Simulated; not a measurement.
## Nudged elastic band run: BClH4O

Input file:

```yaml
crystal:
  periodic: [false, false, false]
  atoms:
    - { symbol: B, position_ang: [-0.148962, -0.428033, -0.005135] }
    - { symbol: O, position_ang: [-0.50387, 0.128905, 1.168447] }
    - { symbol: H, position_ang: [-1.103281, -0.389415, 1.701842] }
    - { symbol: H, position_ang: [0.599258, 0.195061, -0.698514] }
    - { symbol: H, position_ang: [-0.581104, -1.505033, -0.314443] }
    - { symbol: Cl, position_ang: [0.774894, 3.018634, 1.601171] }
    - { symbol: H, position_ang: [0.203265, 1.86458, 1.571134] }
basis:
  gaussian: { orbitals: def2-SVP }
hamiltonian:
  xc: { name: BHLYP }
  dispersion: d4
neb:
  order_check: false
  images: 9
  f_tol: 0.05
  max_iterations: 60
  final_atoms:
    - { symbol: B, position_ang: [0.00632301, 0.36210915, 0.02665192] }
    - { symbol: O, position_ang: [-0.15165397, -0.07889008, 1.61081172] }
    - { symbol: H, position_ang: [-1.03831845, 0.14888514, 1.90685119] }
    - { symbol: H, position_ang: [1.14708343, 0.08462963, -0.21682193] }
    - { symbol: H, position_ang: [-0.86391734, -0.26317582, -0.51183687] }
    - { symbol: Cl, position_ang: [-0.31390914, 2.17989263, 0.07109437] }
    - { symbol: H, position_ang: [0.45459247, 0.45124836, 2.1377516] }
  initial_path:
    images:
      - { positions_ang: [[-0.148962, -0.428033, -0.005135], [-0.50387, 0.128905, 1.168447], [-1.103281, -0.389415, 1.701842], [0.599258, 0.195061, -0.698514], [-0.581104, -1.505033, -0.314443], [0.774894, 3.018634, 1.601171], [0.203265, 1.86458, 1.571134]] }
      - { positions_ang: [[-0.10450366, -0.35283979, 0.0055394], [-0.42045667, 0.12043156, 1.29384719], [-1.08606614, -0.35006053, 1.7758517], [0.71010069, 0.14199958, -0.64894727], [-0.64459126, -1.2295471, -0.3783941], [0.63302082, 2.82382935, 1.39439276], [0.15269623, 1.73088592, 1.58221232]] }
      - { positions_ang: [[-0.06004533, -0.27764657, 0.0162138], [-0.33704334, 0.11195811, 1.41924739], [-1.06885129, -0.31070606, 1.8498614], [0.82094338, 0.08893816, -0.59938055], [-0.70807852, -0.95406119, -0.4423452], [0.49114765, 2.62902471, 1.18761452], [0.10212745, 1.59719184, 1.59329064]] }
      - { positions_ang: [[-0.01558699, -0.20245336, 0.0268882], [-0.25363001, 0.10348467, 1.54464758], [-1.05163643, -0.27135159, 1.92387109], [0.93178607, 0.03587675, -0.54981382], [-0.77156578, -0.67857529, -0.50629629], [0.34927447, 2.43422006, 0.98083629], [0.05155868, 1.46349776, 1.60436895]] }
      - { positions_ang: [[0.02887135, -0.12726015, 0.0375626], [-0.17021668, 0.09501123, 1.67004777], [-1.03442158, -0.23199712, 1.99788079], [1.04262876, -0.01718467, -0.5002471], [-0.83505305, -0.40308938, -0.57024739], [0.20740129, 2.23941541, 0.77405805], [0.00098991, 1.32980369, 1.61544727]] }
      - { positions_ang: [[0.07332969, -0.05206694, 0.048237], [-0.08680335, 0.08653778, 1.79544796], [-1.01720672, -0.19264266, 2.07189049], [1.15347145, -0.07024609, -0.45068037], [-0.89854031, -0.12760348, -0.63419849], [0.06552811, 2.04461077, 0.56727981], [-0.04957887, 1.19610961, 1.62652559]] }
      - { positions_ang: [[0.05992835, 0.03076828, 0.04391999], [-0.09977347, 0.05345221, 1.75852072], [-1.02142907, -0.1243371, 2.03888263], [1.15219384, -0.03927094, -0.40390868], [-0.89161571, -0.15471795, -0.60972616], [-0.01035934, 2.07166714, 0.46804272], [0.0512554, 1.04713736, 1.72877079]] }
      - { positions_ang: [[0.04652702, 0.1136035, 0.03960297], [-0.1127436, 0.02036664, 1.72159347], [-1.02565141, -0.05603154, 2.00587477], [1.15091624, -0.0082958, -0.357137], [-0.88469112, -0.18183242, -0.58525384], [-0.08624679, 2.09872351, 0.36880563], [0.15208967, 0.89816511, 1.831016]] }
      - { positions_ang: [[0.03312568, 0.19643872, 0.03528596], [-0.12571372, -0.01271893, 1.68466622], [-1.02987376, 0.01227402, 1.97286691], [1.14963864, 0.02267934, -0.31036531], [-0.87776653, -0.20894689, -0.56078152], [-0.16213424, 2.12577988, 0.26956855], [0.25292393, 0.74919286, 1.9332612]] }
      - { positions_ang: [[0.01972435, 0.27927393, 0.03096894], [-0.13868385, -0.04580451, 1.64773897], [-1.0340961, 0.08057958, 1.93985905], [1.14836103, 0.05365449, -0.26359362], [-0.87084193, -0.23606135, -0.5363092], [-0.23802169, 2.15283626, 0.17033146], [0.3537582, 0.60022061, 2.0355064]] }
      - { positions_ang: [[0.00632301, 0.36210915, 0.02665192], [-0.15165397, -0.07889008, 1.61081172], [-1.03831845, 0.14888514, 1.90685119], [1.14708343, 0.08462963, -0.21682193], [-0.86391734, -0.26317582, -0.51183687], [-0.31390914, 2.17989263, 0.07109437], [0.45459247, 0.45124836, 2.1377516]] }
```

Launched with:

```bash
$ dft run input.yaml --threads 1 --pin off --max-ram 2048MiB --backend cpu --events-out ev --progress --plain --runs-dir out
```

Output, in part (warnings, iteration lines, the closing report on the highest movable image, with atoms numbered from 0):

```
NEB end point (image 0): max|allowed force component| = 1.254e-2 eV/Å (the criterion of neb.relax_end_points is 1.000e-2)
NEB end point (image 10): max|allowed force component| = 2.631e-2 eV/Å (the criterion of neb.relax_end_points is 1.000e-2)
NEB iter   1: max|band force component| = 6.993e0 eV/Å  barrier→ = 2.6255 eV  barrier← = 2.4956 eV  Δτ_max = 0.2000 Å  (268 SCF iters)
NEB iter   2: max|band force component| = 3.299e0 eV/Å  barrier→ = 1.2928 eV  barrier← = 1.1629 eV  Δτ_max = 0.1981 Å  (259 SCF iters)
NEB iter   3: max|band force component| = 1.565e0 eV/Å  barrier→ = 1.1530 eV  barrier← = 1.0231 eV  Δτ_max = 0.1992 Å  (260 SCF iters)
NEB iter   4: max|band force component| = 1.681e0 eV/Å  barrier→ = 1.1329 eV  barrier← = 1.0029 eV  Δτ_max = 0.0999 Å  (256 SCF iters)
NEB iter   5: max|band force component| = 1.575e0 eV/Å  barrier→ = 1.2065 eV  barrier← = 1.0765 eV  Δτ_max = 0.0824 Å  (266 SCF iters)
NEB iter   6: max|band force component| = 1.196e0 eV/Å  barrier→ = 1.1750 eV  barrier← = 1.0451 eV  Δτ_max = 0.0935 Å  (251 SCF iters)
NEB iter   7: max|band force component| = 1.491e0 eV/Å  barrier→ = 1.0741 eV  barrier← = 0.9442 eV  Δτ_max = 0.0470 Å  (252 SCF iters)
NEB iter   8: max|band force component| = 7.643e-1 eV/Å  barrier→ = 0.9844 eV  barrier← = 0.8544 eV  Δτ_max = 0.0946 Å  (245 SCF iters)
NEB iter   9: max|band force component| = 6.077e-1 eV/Å  barrier→ = 0.8126 eV  barrier← = 0.6826 eV  Δτ_max = 0.0848 Å  (250 SCF iters)
NEB iter  10: max|band force component| = 1.071e0 eV/Å  barrier→ = 0.8156 eV  barrier← = 0.6856 eV  CI = image 7  Δτ_max = 0.0950 Å  (255 SCF iters)
NEB iter  11: max|band force component| = 8.283e-1 eV/Å  barrier→ = 0.9654 eV  barrier← = 0.8354 eV  CI = image 7  Δτ_max = 0.0950 Å  (258 SCF iters)
NEB iter  12: max|band force component| = 5.474e-1 eV/Å  barrier→ = 1.0366 eV  barrier← = 0.9066 eV  CI = image 7  Δτ_max = 0.0920 Å  (265 SCF iters)
NEB iter  13: max|band force component| = 4.656e-1 eV/Å  barrier→ = 1.0380 eV  barrier← = 0.9081 eV  CI = image 7  Δτ_max = 0.0340 Å  (253 SCF iters)
NEB iter  14: max|band force component| = 1.769e-1 eV/Å  barrier→ = 1.0124 eV  barrier← = 0.8824 eV  CI = image 7  Δτ_max = 0.0145 Å  (236 SCF iters)
NEB iter  15: max|band force component| = 1.336e-1 eV/Å  barrier→ = 1.0099 eV  barrier← = 0.8799 eV  CI = image 7  Δτ_max = 0.0106 Å  (204 SCF iters)
NEB iter  16: max|band force component| = 6.800e-2 eV/Å  barrier→ = 1.0085 eV  barrier← = 0.8785 eV  CI = image 7  Δτ_max = 0.0066 Å  (205 SCF iters)
NEB iter  17: max|band force component| = 2.999e-2 eV/Å  barrier→ = 1.0081 eV  barrier← = 0.8781 eV  CI = image 7  Δτ_max = 0.0000 Å  (427 SCF iters)
Total energy: -15303.84008383 eV, -562.4057497655 hartree
Atom 0 at     0.035093     0.048613     0.151224 Å, force     0.012589     0.005149     0.027803 eV/Å
Atom 1 at    -0.058098    -0.042126     1.620444 Å, force     0.007647     0.016673     0.015753 eV/Å
Atom 2 at    -0.934791    -0.284686     1.920270 Å, force    -0.004040    -0.000190    -0.012617 eV/Å
Atom 3 at     1.129070    -0.122725    -0.278029 Å, force    -0.001663     0.004570    -0.015814 eV/Å
Atom 4 at    -0.963487    -0.201270    -0.450201 Å, force    -0.011349     0.001002    -0.010721 eV/Å
Atom 5 at     0.024271     2.291685     0.499605 Å, force     0.002604    -0.023756     0.004875 eV/Å
Atom 6 at     0.008142     1.195208     1.561190 Å, force    -0.005788    -0.003447    -0.009279 eV/Å
Dipole moment:    -0.338195    -0.388501     0.386367 e Å
```

The forces met the threshold. A vibrational analysis at the climbing image gives one clearly imaginary mode, 1275i cm⁻¹: a first-order saddle point. The orbitals stay closed-shell, which can raise the energy where a bond breaks towards radicals; this wasn't checked here.

Final band (atoms are numbered from 1 in the order of the input):

```
image  path coordinate (Å)  energy (eV)  Cl6–H7 (Å)  B1–Cl6 (Å)  O2–H7 (Å)
    0                 0.00         0.00        1.29        3.91       1.92
    1                 0.45         0.01        1.29        3.87       1.93
    2                 0.89         0.02        1.29        3.78       1.96
    3                 1.34         0.04        1.29        3.62       2.03
    4                 1.79         0.06        1.28        3.39       2.12
    5                 2.24         0.12        1.29        3.04       2.03
    6                 2.68         0.41        1.31        2.63       1.70
    7                 3.13         1.01        1.53        2.27       1.24
    8                 3.66         0.30        2.03        1.92       0.98
    9                 4.19         0.14        2.55        1.85       0.96
   10                 4.73         0.13        2.80        1.85       0.96
```

Time of the run: 4.1 min on 1 thread of Arm Neoverse V2 (shared host), peak memory 0.12 GiB.
